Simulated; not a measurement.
Problem. Name a neutral molecule of C, F, N, O and H with ideal-gas entropy at 298 K and 1 bar (rigid rotor, harmonic PBE0-D4/def2-TZVP) between 317 and 333 J/(mol·K) and HOMO–LUMO gap (B3LYP/def2-TZVPP) between 8.15 and 8.45 eV (PBE0-D4/def2-TZVP geometry).

Solution. `CNC(O)(F)F` (328 J/(mol·K), 8.15 eV). Other molecules can fit too; these were computed, each in one conformer that needn't be the lowest.

B3LYP here is the variant with VWN-RPA as its local correlation; programs differ in this.

Wall-clock time of a run on this molecule: PBE0-D4/def2-TZVP vibrational analysis, 2.6 min. It ran on 4 threads (processor not recorded). Development build of the program.
